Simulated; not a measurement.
The input (input.yaml):

```yaml
crystal:
  periodic: [false, false, false]
  atoms:
    - { symbol: Si, position_ang: [0.0, 0.0, 0.0] }
    - { symbol: F, position_ang: [0.9996, 0.0, 1.4848] }
    - { symbol: H, position_ang: [1.6189, 0.0, 0.3673] }
    - { symbol: H, position_ang: [-0.6877, 1.1914, -0.4862] }
    - { symbol: H, position_ang: [-0.6877, -1.1914, -0.4862] }
basis:
  gaussian: { orbitals: def2-SVP }
hamiltonian:
  xc: revpbe
  dispersion: d4
relax:
  f_tol: 0.15
  max_steps: 25
  restrain:
    - { distance: [1, 2], at: 0.92, k: 30.0 }
    - { distance: [0, 1], at: 2.79, k: 30.0 }
    - { distance: [0, 2], at: 2.66, k: 30.0 }
output:
  orbitals: {}
```

Command:

```bash
$ dft run input.yaml --threads 1 --pin off --max-ram 2048MiB --backend cpu --events-out ev --progress --plain --runs-dir out
```

Hardware: 1 thread of Arm Neoverse V1, on a shared host.

Roughly how long does this run take, and how much memory?

9.6 s, with a peak of 0.1 GiB, for 10 ionic steps.
